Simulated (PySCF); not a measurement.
**The first ionisation energy along the halogens**

All values are computed (PySCF 2.14, energy differences of UHF-based or UKS calculations, no spin-orbit coupling). Values in eV. The last column holds reference values (NIST; (s) semi-empirical, (t) theoretical, else measured). Unmarked ones compare directly (S terms, centres of terms, or small fine structure); those marked * lie between the lowest fine-structure levels and include a spin-orbit shift.

```tsv
element	configurations	UHF	PBE0	MP2 (valence and next inner shell)	SCS-MP2 (valence and next inner shell)	CCSD (valence)	CCSD (valence and next inner shell)	reference
F (def2-TZVPPD, non-relativistic)	[He] 2s2 2p5 → [He] 2s2 2p4	15.660	17.443	17.252	17.230	17.141	n/a	17.427
Cl (def2-TZVPPD, non-relativistic)	[Ne] 3s2 3p5 → [Ne] 3s2 3p4	11.771	12.962	12.743	12.735	12.692	12.696	12.974
I (def2-TZVPPD with the def2 core potential (28 electrons), ECP)	[Kr] 4d10 5s2 5p5 → [Kr] 4d10 5s2 5p4	9.548	10.532	10.359	10.322	10.267	10.315	10.519
At (def2-TZVPPD with the def2 core potential (60 electrons), ECP)	[Xe] 4f14 5d10 6s2 6p5 → [Xe] 4f14 5d10 6s2 6p4	8.975	9.961	9.800	9.749	9.690	9.742	9.318 *
```

Task: Fill in the row of Br (def2-TZVPPD, non-relativistic) ([Ar] 3d10 4s2 4p5 → [Ar] 3d10 4s2 4p4).

Result: UHF 10.760; PBE0 11.834; MP2 (valence and next inner shell) 11.618; SCS-MP2 (valence and next inner shell) 11.598; CCSD (valence) 11.571; CCSD (valence and next inner shell) 11.589; reference 11.844 (eV).

For At a determinant mixes LS terms or the coupling is close to jj, so these rows are model values.

"Valence" correlates the outer s and p shells and, in groups 3 to 12 and the f block, the outer d or f shell, open or full, or the next shell where the ion has no valence electron left; the wider scheme adds the next inner shell.
